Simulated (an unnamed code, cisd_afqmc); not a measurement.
Species: CS, charge 0, singlet. CS (methanidylidynesulfanium, SMILES [C-]#[S+]).
B3LYP-D3(BJ)/def2-TZVP minimum from the unnamed code:
```xyz
2

C      0.0000     0.0000    -1.1142
S      0.0000     0.0000     0.4178
```

Atomisation energy term by term, kcal/mol (programs: unnamed code, cisd_afqmc). Radicals and triplets start from unrestricted determinants; spin-orbit coupling is neglected. Correlated methods leave the cores frozen. Rows without X2C or -DK are non-relativistic. The Monte Carlo rows (phaseless AFQMC, CISD trial, step 0.005/hartree) carry one-sigma bars that omit the constraint's bias. Outlying blocks are dropped, and bars are widened where a walk drifts. Over all cases where full CI ran beside it in this data, AFQMC minus full CI had a median of +0.1 mEh and passed +0.4 mEh in a tenth of the cases. CBS(X,Y): correlation extrapolated as X^-3, Hartree-Fock from the larger set (Q,5: extrapolated as (X+1)exp(-9√X)). A bracket is a step between two methods taken in the basis named. '+ core + X2C': CCSD(T) terms for core correlation (cc-pwCVTZ, 1s frozen past Ne) and scalar relativity (cc-pVTZ-DK). The T1 diagnostic of CS ([C-]#[S+], singlet) reaches 0.025 in the sets run.

```csv
term,basis,kcal/mol
Hartree-Fock,"CBS(cc-pV(Q+d)Z,cc-pV(5+d)Z)",97.43
CCSD correlation,"CBS(cc-pV(Q+d)Z,cc-pV(5+d)Z)",63.72
(T),"CBS(cc-pV(Q+d)Z,cc-pV(5+d)Z)",9.77
CCSDT(Q) - CCSD(T),cc-pV(5+d)Z,0.50
CCSDTQ - CCSDT(Q),cc-pV(D+d)Z,-0.09
core correlation,cc-pwCVTZ,0.90
scalar relativity,"X2C, cc-pVTZ-DK",-0.14
minus zero-point energy,"B3LYP-D3(BJ)/def2-TZVP, harmonic",-1.87
sum: D0,,170.2
```

The step beyond CCSD(T) by other levels: CCSDTQ in cc-pV(D+d)Z 0.60; AFQMC/CISD in cc-pV(D+d)Z 0.31 ± 0.27; CCSDT(Q) in cc-pV(D+d)Z 0.69; AFQMC/CISD in cc-pV(T+d)Z 0.23 ± 0.21; CCSDT(Q) in cc-pV(T+d)Z 0.55; AFQMC/CISD in cc-pV(Q+d)Z 0.00 ± 0.28; CCSDT(Q) in cc-pV(Q+d)Z 0.52 kcal/mol.
